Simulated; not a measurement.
**Zr (model structure, P6/mmm, No. 191, 3 atoms in the cell)**

Method: PBE (PAW).

Run with plane-wave cutoff 500 eV, 18×18×24 k mesh (along the axes of the cell as run), Fermi–Dirac smearing 0.1 eV, scalar-relativistic PAW data made under PBE.

Cell (relaxed at this level):

Zr has the hexagonal space group P6/mmm (No. 191), Pearson symbol hP3. Lattice parameters: a = b = 5.047 Å, c = 3.145 Å, α = β = 90.00°, γ = 120.00°. Zr1 on 1a sees 2 Zr at 3.145 Å and 12 Zr at 3.311 Å. Zr2 on 2d is surrounded by 3 Zr at 2.914 Å and 2 Zr at 3.145 Å and 6 Zr at 3.311 Å. (Neighbours: up to the widest gap in distance over summed covalent radii, below 1.35, at either atom.)

```
Property          Value
--------  -------------
band gap  zero (no gap)
```

Note: the relaxation could raise the start's symmetry but not lower it, so the cell can be a saddle point.

Spin–orbit coupling is not included.

Static lattice: no zero-point or thermal effects.

A model structure was made by putting elements into a prototype or built by hand; it is no filed structure, need not be a known phase, and can be a saddle point held by its symmetry.

The program is an electronic-structure code.
